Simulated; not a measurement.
# Nudged elastic band run: CH$_{8}$OSi

Input file:

```yaml
crystal:
  periodic: [false, false, false]
  atoms:
    - { symbol: Si, position_ang: [0.339863, -0.266141, 0.197693] }
    - { symbol: C, position_ang: [0.49697, -0.059465, 2.061066] }
    - { symbol: H, position_ang: [0.777637, -1.002874, 2.534752] }
    - { symbol: H, position_ang: [1.260249, 0.681833, 2.307897] }
    - { symbol: H, position_ang: [-0.456017, 0.270148, 2.47601] }
    - { symbol: H, position_ang: [1.632155, -0.701749, -0.393278] }
    - { symbol: H, position_ang: [-0.044711, 1.008785, -0.459411] }
    - { symbol: H, position_ang: [-0.675507, -1.29294, -0.150833] }
    - { symbol: O, position_ang: [-2.84462, 0.6533, 1.159974] }
    - { symbol: H, position_ang: [-2.87019, 1.233688, 0.413837] }
    - { symbol: H, position_ang: [-3.180328, -0.172586, 0.844595] }
basis:
  gaussian: { orbitals: def2-SVP }
hamiltonian:
  xc: hf
neb:
  order_check: false
  images: 7
  f_tol: 0.5
  max_iterations: 60
  final_atoms:
    - { symbol: Si, position_ang: [-0.60180298, 0.13606677, -1.31401235] }
    - { symbol: C, position_ang: [-0.03347413, -0.17524173, 3.45932665] }
    - { symbol: H, position_ang: [-0.77098494, 0.02059029, 4.23824554] }
    - { symbol: H, position_ang: [0.16906627, -1.24564592, 3.41433325] }
    - { symbol: H, position_ang: [0.8885928, 0.35658458, 3.69429673] }
    - { symbol: H, position_ang: [0.71930482, 0.78902856, -1.3054122] }
    - { symbol: H, position_ang: [-1.27465429, 0.37893438, -2.61203059] }
    - { symbol: H, position_ang: [-0.44152038, -1.32888419, -1.15276369] }
    - { symbol: O, position_ang: [-1.46707617, 0.78146242, -0.06296361] }
    - { symbol: H, position_ang: [-2.33622184, 0.47173349, 0.13479347] }
    - { symbol: H, position_ang: [-0.41572816, 0.16737036, 2.4984888] }
  initial_path:
    images:
      - { positions_ang: [[0.339863, -0.266141, 0.197693], [0.49697, -0.059465, 2.061066], [0.777637, -1.002874, 2.534752], [1.260249, 0.681833, 2.307897], [-0.456017, 0.270148, 2.47601], [1.632155, -0.701749, -0.393278], [-0.044711, 1.008785, -0.459411], [-0.675507, -1.29294, -0.150833], [-2.84462, 0.6533, 1.159974], [-2.87019, 1.233688, 0.413837], [-3.180328, -0.172586, 0.844595]] }
      - { positions_ang: [[0.23975546, -0.21468736, 0.1420785], [0.38878976, -0.04660206, 2.093576], [0.35010827, -0.81083381, 2.55701208], [1.14485549, 0.32031391, 2.36561795], [-0.2447521, 0.45288822, 2.48705188], [1.54491435, -0.56934635, -0.44118924], [-0.20543342, 1.04814926, -0.4709354], [-0.72110693, -1.27209406, -0.22308142], [-2.59374615, 0.59729026, 1.04233942], [-2.79146929, 0.90248973, 0.36046326], [-2.67641444, -0.05556873, 1.07936897]] }
      - { positions_ang: [[0.13964791, -0.16323373, 0.086464], [0.28060953, -0.03373911, 2.12608599], [-0.07742047, -0.61879361, 2.57927217], [1.02946198, -0.04120519, 2.42333891], [-0.0334872, 0.63562844, 2.49809376], [1.45767371, -0.43694369, -0.48910048], [-0.36615584, 1.08751352, -0.4824598], [-0.76670685, -1.25124813, -0.29532985], [-2.3428723, 0.54128051, 0.92470484], [-2.71274858, 0.57129146, 0.30708952], [-2.17250089, 0.06144853, 1.31414293]] }
      - { positions_ang: [[0.03954037, -0.11178009, 0.0308495], [0.17242929, -0.02087617, 2.15859599], [-0.5049492, -0.42675342, 2.60153225], [0.91406846, -0.40272428, 2.48105986], [0.1777777, 0.81836866, 2.50913564], [1.37043306, -0.30454104, -0.53701172], [-0.52687825, 1.12687778, -0.4939842], [-0.81230678, -1.23040219, -0.36757827], [-2.09199844, 0.48527077, 0.80707026], [-2.63402787, 0.24009319, 0.25371578], [-1.66858733, 0.1784658, 1.5489169]] }
      - { positions_ang: [[-0.06056718, -0.06032645, -0.024765], [0.06424905, -0.00801323, 2.19110599], [-0.93247794, -0.23471323, 2.62379233], [0.79867495, -0.76424337, 2.53878082], [0.38904259, 1.00110888, 2.52017752], [1.28319241, -0.17213839, -0.58492295], [-0.68760067, 1.16624205, -0.5055086], [-0.85790671, -1.20955626, -0.43982669], [-1.84112459, 0.42926103, 0.68943568], [-2.55530716, -0.09110508, 0.20034204], [-1.16467377, 0.29548306, 1.78369086]] }
      - { positions_ang: [[-0.19587613, -0.01122815, -0.34707684], [0.03981826, -0.04982035, 2.50816115], [-0.89210469, -0.17088735, 3.02740563], [0.64127278, -0.88459401, 2.75766892], [0.51393014, 0.8399778, 2.81370732], [1.14222052, 0.06815335, -0.76504527], [-0.83436408, 0.96941513, -1.0321391], [-0.75381013, -1.23938824, -0.61806094], [-1.74761249, 0.51731137, 0.50133586], [-2.50053583, 0.04960456, 0.1839549], [-0.97743737, 0.26345489, 1.96239035]] }
      - { positions_ang: [[-0.33118508, 0.03787016, -0.66938867], [0.01538746, -0.09162748, 2.82521632], [-0.85173144, -0.10706147, 3.43101894], [0.48387061, -1.00494465, 2.97655703], [0.6388177, 0.67884673, 3.10723713], [1.00124862, 0.30844508, -0.94516758], [-0.98112748, 0.77258821, -1.55876959], [-0.64971354, -1.26922022, -0.79629519], [-1.65410038, 0.60536172, 0.31323603], [-2.4457645, 0.1903142, 0.16756776], [-0.79020097, 0.23142671, 2.14108983]] }
      - { positions_ang: [[-0.46649403, 0.08696846, -0.99170051], [-0.00904333, -0.13343461, 3.14227148], [-0.81135819, -0.04323559, 3.83463224], [0.32646844, -1.12529528, 3.19544514], [0.76370525, 0.51771565, 3.40076693], [0.86027672, 0.54873682, -1.12528989], [-1.12789089, 0.57576129, -2.08540009], [-0.54561696, -1.29905221, -0.97452944], [-1.56058828, 0.69341207, 0.12513621], [-2.39099317, 0.33102385, 0.15118061], [-0.60296457, 0.19939854, 2.31978932]] }
      - { positions_ang: [[-0.60180298, 0.13606677, -1.31401235], [-0.03347413, -0.17524173, 3.45932665], [-0.77098494, 0.02059029, 4.23824554], [0.16906627, -1.24564592, 3.41433325], [0.8885928, 0.35658458, 3.69429673], [0.71930482, 0.78902856, -1.3054122], [-1.27465429, 0.37893438, -2.61203059], [-0.44152038, -1.32888419, -1.15276369], [-1.46707617, 0.78146242, -0.06296361], [-2.33622184, 0.47173349, 0.13479347], [-0.41572816, 0.16737036, 2.4984888]] }
```

Launched with:

```bash
$ dft run input.yaml --threads 1 --pin off --max-ram 2048MiB --backend cpu --events-out ev --progress --plain --runs-dir out
```

Output, in part (warnings, iteration lines, the closing report on the highest movable image, with atoms numbered from 0):

```
NEB end point (image 0): max|allowed force component| = 1.251e-2 eV/Å (the criterion of neb.relax_end_points is 1.000e-1)
NEB end point (image 8): max|allowed force component| = 1.814e-2 eV/Å (the criterion of neb.relax_end_points is 1.000e-1)
NEB iter   1: max|band force component| = 4.971e1 eV/Å  barrier→ = 16.9939 eV  barrier← = 17.9169 eV  Δτ_max = 0.2000 Å  (272 SCF iters)
NEB iter   2: max|band force component| = 2.251e1 eV/Å  barrier→ = 4.0999 eV  barrier← = 5.0228 eV  Δτ_max = 0.2000 Å  (215 SCF iters)
NEB iter   3: max|band force component| = 7.266e0 eV/Å  barrier→ = 2.7063 eV  barrier← = 3.6292 eV  Δτ_max = 0.1999 Å  (204 SCF iters)
NEB iter   4: max|band force component| = 4.053e0 eV/Å  barrier→ = 2.1603 eV  barrier← = 3.0833 eV  Δτ_max = 0.2000 Å  (202 SCF iters)
NEB iter   5: max|band force component| = 1.705e0 eV/Å  barrier→ = 1.7649 eV  barrier← = 2.6879 eV  Δτ_max = 0.2000 Å  (205 SCF iters)
NEB iter   6: max|band force component| = 9.361e-1 eV/Å  barrier→ = 1.7311 eV  barrier← = 2.6541 eV  Δτ_max = 0.2000 Å  (204 SCF iters)
NEB iter   7: max|band force component| = 8.854e-1 eV/Å  barrier→ = 1.5619 eV  barrier← = 2.4849 eV  Δτ_max = 0.2000 Å  (198 SCF iters)
NEB iter   8: max|band force component| = 1.523e0 eV/Å  barrier→ = 1.2449 eV  barrier← = 2.1679 eV  Δτ_max = 0.1002 Å  (207 SCF iters)
NEB iter   9: max|band force component| = 3.563e0 eV/Å  barrier→ = 1.0154 eV  barrier← = 1.9384 eV  Δτ_max = 0.0508 Å  (208 SCF iters)
NEB iter  10: max|band force component| = 1.059e0 eV/Å  barrier→ = 0.9882 eV  barrier← = 1.9112 eV  Δτ_max = 0.1003 Å  (214 SCF iters)
NEB iter  11: max|band force component| = 9.802e-1 eV/Å  barrier→ = 1.0000 eV  barrier← = 1.9230 eV  Δτ_max = 0.0994 Å  (209 SCF iters)
NEB iter  12: max|band force component| = 1.166e0 eV/Å  barrier→ = 0.9037 eV  barrier← = 1.8267 eV  Δτ_max = 0.0498 Å  (209 SCF iters)
NEB iter  13: max|band force component| = 9.613e-1 eV/Å  barrier→ = 0.9116 eV  barrier← = 1.8346 eV  CI = image 4  Δτ_max = 0.1003 Å  (212 SCF iters)
NEB iter  14: max|band force component| = 1.136e0 eV/Å  barrier→ = 1.0937 eV  barrier← = 2.0167 eV  CI = image 4  Δτ_max = 0.1961 Å  (212 SCF iters)
NEB iter  15: max|band force component| = 1.141e0 eV/Å  barrier→ = 1.2675 eV  barrier← = 2.1905 eV  CI = image 4  Δτ_max = 0.1979 Å  (206 SCF iters)
NEB iter  16: max|band force component| = 1.609e0 eV/Å  barrier→ = 1.5821 eV  barrier← = 2.5050 eV  CI = image 4  Δτ_max = 0.2000 Å  (199 SCF iters)
NEB iter  17: max|band force component| = 2.534e0 eV/Å  barrier→ = 2.2499 eV  barrier← = 3.1728 eV  CI = image 4  Δτ_max = 0.1988 Å  (198 SCF iters)
NEB iter  18: max|band force component| = 1.726e0 eV/Å  barrier→ = 2.8563 eV  barrier← = 3.7793 eV  CI = image 4  Δτ_max = 0.1995 Å  (199 SCF iters)
NEB iter  19: max|band force component| = 8.477e-1 eV/Å  barrier→ = 3.1276 eV  barrier← = 4.0505 eV  CI = image 4  Δτ_max = 0.1565 Å  (203 SCF iters)
NEB iter  20: max|band force component| = 3.461e-1 eV/Å  barrier→ = 3.0608 eV  barrier← = 3.9838 eV  CI = image 4  Δτ_max = 0.0000 Å  (416 SCF iters)
Total energy: -11048.55017123 eV, -406.0267298166 hartree
Atom 0 at    -0.274981     0.029177    -0.047239 Å, force     0.048445    -0.021581    -0.154277 eV/Å
Atom 1 at    -0.036118     0.056561     2.205086 Å, force     0.050832     0.346683     0.166796 eV/Å
Atom 2 at    -0.675260     0.142916     3.095649 Å, force    -0.004056    -0.012941    -0.033136 eV/Å
Atom 3 at     0.595416    -0.817242     2.345649 Å, force    -0.099922    -0.126968    -0.092319 eV/Å
Atom 4 at     0.595380     0.948426     2.210781 Å, force     0.022245    -0.037765    -0.005913 eV/Å
Atom 5 at     1.182526    -0.298434     0.027829 Å, force    -0.053268    -0.017747     0.114845 eV/Å
Atom 6 at    -0.256397     1.378957    -0.629947 Å, force    -0.006991     0.081891    -0.032453 eV/Å
Atom 7 at    -0.711532    -1.070963    -0.941051 Å, force    -0.087807    -0.063052    -0.037675 eV/Å
Atom 8 at    -2.020742     0.246679     0.636714 Å, force     0.072120     0.166194     0.243536 eV/Å
Atom 9 at    -2.720780    -0.379707     0.531361 Å, force    -0.040531    -0.195698    -0.193785 eV/Å
Atom 10 at    -1.242012     0.115629     1.557470 Å, force     0.098934    -0.119015     0.024381 eV/Å
Dipole moment:    -0.277989    -0.232635     0.217708 e Å
```

It converged. The threshold of 0.5 eV/Å is loose, so the images may lie well off the minimum-energy path. The profile has 2 maxima (images 1, 4) with wells between them (image 2): this band takes more than one step, which may be the mechanism or a detour left from its start path. Neighbouring images differ by up to 3.6 eV, so the band resolves the path poorly. The order of the stationary point at the top wasn't checked. The orbitals stay closed-shell, which can raise the energy where a bond breaks towards radicals; this wasn't checked here.

Final band (atoms are numbered from 1 in the order of the input):

| image | path coordinate (Å) | energy (kcal/mol) | Si1–C2 (Å) | O9–H11 (Å) | Si1–O9 (Å) |
| --- | --- | --- | --- | --- | --- |
| 0 | 0.00 | 0.0 | 1.88 | 0.95 | 3.45 |
| 1 | 2.00 | 2.2 | 1.89 | 0.95 | 3.43 |
| 2 | 4.00 | 0.1 | 1.88 | 0.95 | 3.48 |
| 3 | 6.00 | 3.1 | 1.90 | 0.94 | 3.09 |
| 4 | 8.00 | 70.6 | 2.27 | 1.21 | 1.89 |
| 5 | 9.63 | -12.3 | 3.32 | 2.05 | 1.66 |
| 6 | 11.26 | -20.8 | 4.23 | 2.84 | 1.65 |
| 7 | 12.89 | -21.0 | 4.44 | 2.79 | 1.65 |
| 8 | 14.52 | -21.3 | 4.82 | 2.84 | 1.65 |

Run time: 100 s on 1 thread of Intel(R) Xeon(R) 6975P-C (Granite Rapids), on a shared host, peak memory 0.16 GiB.
